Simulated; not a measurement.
**Nudged elastic band run: C3H4O2**

Input file:

```yaml
crystal:
  periodic: [false, false, false]
  atoms:
    - { symbol: C, position_ang: [0.498555, -0.607052, -1.166767] }
    - { symbol: C, position_ang: [0.591123, -0.736522, 0.155609] }
    - { symbol: O, position_ang: [-0.008886, 0.007149, 1.143038] }
    - { symbol: C, position_ang: [-0.830934, 1.041277, 0.911676] }
    - { symbol: O, position_ang: [-1.165984, 1.471665, -0.150026] }
    - { symbol: H, position_ang: [-0.10514, 0.155875, -1.65315] }
    - { symbol: H, position_ang: [1.065059, -1.312366, -1.777956] }
    - { symbol: H, position_ang: [1.202594, -1.509032, 0.62739] }
    - { symbol: H, position_ang: [-1.157787, 1.442606, 1.893086] }
basis:
  gaussian: { orbitals: def2-SVP }
hamiltonian:
  xc: pbe0
  dispersion: d4
neb:
  order_check: false
  images: 5
  f_tol: 0.05
  max_iterations: 60
  initial_path: idpp
  final_atoms:
    - { symbol: C, position_ang: [0.60167215, -0.55884866, -1.10968326] }
    - { symbol: C, position_ang: [0.44507369, -0.81384976, 0.18793149] }
    - { symbol: O, position_ang: [-0.5349412, -0.29263525, 0.98228575] }
    - { symbol: C, position_ang: [-0.87654314, 1.01163308, 0.86355507] }
    - { symbol: O, position_ang: [-1.83806155, 1.46702199, 1.39051888] }
    - { symbol: H, position_ang: [-0.07756144, 0.08749759, -1.67036277] }
    - { symbol: H, position_ang: [1.42488294, -1.02751143, -1.6503426] }
    - { symbol: H, position_ang: [1.08907592, -1.50168423, 0.74265171] }
    - { symbol: H, position_ang: [-0.14499738, 1.58197668, 0.24634573] }
```

Command:

```bash
$ dft run input.yaml --threads 1 --pin off --max-ram 2048MiB --backend cpu --events-out ev --progress --plain --runs-dir out
```

Output, in part (warnings, iteration lines, the closing report on the highest movable image, with atoms numbered from 0):

```
NEB end point (image 0): max|allowed force component| = 1.119e-2 eV/Å (the criterion of neb.relax_end_points is 1.000e-2)
NEB end point (image 6): max|allowed force component| = 9.857e-3 eV/Å (the criterion of neb.relax_end_points is 1.000e-2)
NEB iter   1: max|band force component| = 8.709e-1 eV/Å  barrier→ = 0.4693 eV  barrier← = 0.3527 eV  Δτ_max = 0.1479 Å  (196 SCF iters)
NEB iter   2: max|band force component| = 1.877e0 eV/Å  barrier→ = 0.5673 eV  barrier← = 0.4507 eV  Δτ_max = 0.0730 Å  (165 SCF iters)
NEB iter   3: max|band force component| = 6.065e-1 eV/Å  barrier→ = 0.4301 eV  barrier← = 0.3135 eV  Δτ_max = 0.0297 Å  (153 SCF iters)
NEB iter   4: max|band force component| = 2.893e-1 eV/Å  barrier→ = 0.4208 eV  barrier← = 0.3042 eV  CI = image 3  Δτ_max = 0.0724 Å  (160 SCF iters)
NEB iter   5: max|band force component| = 2.253e-1 eV/Å  barrier→ = 0.4137 eV  barrier← = 0.2971 eV  CI = image 3  Δτ_max = 0.0394 Å  (151 SCF iters)
NEB iter   6: max|band force component| = 1.573e-1 eV/Å  barrier→ = 0.4122 eV  barrier← = 0.2956 eV  CI = image 3  Δτ_max = 0.0479 Å  (162 SCF iters)
NEB iter   7: max|band force component| = 6.699e-2 eV/Å  barrier→ = 0.4110 eV  barrier← = 0.2943 eV  CI = image 3  Δτ_max = 0.0250 Å  (156 SCF iters)
NEB iter   8: max|band force component| = 5.292e-2 eV/Å  barrier→ = 0.4103 eV  barrier← = 0.2937 eV  CI = image 3  Δτ_max = 0.0179 Å  (164 SCF iters)
NEB iter   9: max|band force component| = 3.746e-2 eV/Å  barrier→ = 0.4101 eV  barrier← = 0.2935 eV  CI = image 3  Δτ_max = 0.0000 Å  (310 SCF iters)
Total energy: -7255.49068985 eV, -266.6343649038 hartree
Atom 0 at     0.846590    -0.333355    -0.986979 Å, force     0.009635    -0.012132     0.002283 eV/Å
Atom 1 at     0.475267    -0.840931     0.187438 Å, force    -0.007948     0.002632     0.011174 eV/Å
Atom 2 at    -0.483423    -0.350631     1.023134 Å, force     0.000678     0.016312    -0.016149 eV/Å
Atom 3 at    -1.077857     0.848885     0.752618 Å, force     0.015605    -0.031984     0.002029 eV/Å
Atom 4 at    -2.029436     0.974571     0.056435 Å, force    -0.008189     0.010584     0.003821 eV/Å
Atom 5 at     0.373190     0.542313    -1.435906 Å, force    -0.002510     0.002298     0.000818 eV/Å
Atom 6 at     1.643496    -0.828396    -1.542419 Å, force    -0.001760     0.004879    -0.002720 eV/Å
Atom 7 at     0.926727    -1.736689     0.620122 Å, force    -0.000269    -0.000234    -0.000930 eV/Å
Atom 8 at    -0.585955     1.677833     1.308458 Å, force    -0.005242     0.007645    -0.000326 eV/Å
Dipole moment:     0.434192     0.023116     0.128993 e Å
```

It converged. A vibrational analysis at the climbing image gives one clearly imaginary mode, 231i cm⁻¹: a first-order saddle point.

Final band (atoms are numbered from 1 in the order of the input):

| image | path coordinate (Å) | energy (eV) | dihedral C2–O3–C4–O5 (°) |
| --- | --- | --- | --- |
| 0 | 0.00 | 0.00 | 0 |
| 1 | 0.67 | 0.05 | 10 |
| 2 | 1.33 | 0.24 | 43 |
| 3 | 2.00 | 0.41 | 87 |
| 4 | 2.52 | 0.32 | 118 |
| 5 | 3.04 | 0.18 | 145 |
| 6 | 3.56 | 0.12 | 169 |

Time of the run: 2.8 min on 1 thread of Arm Neoverse V1, with other jobs on the host, peak memory 0.17 GiB.
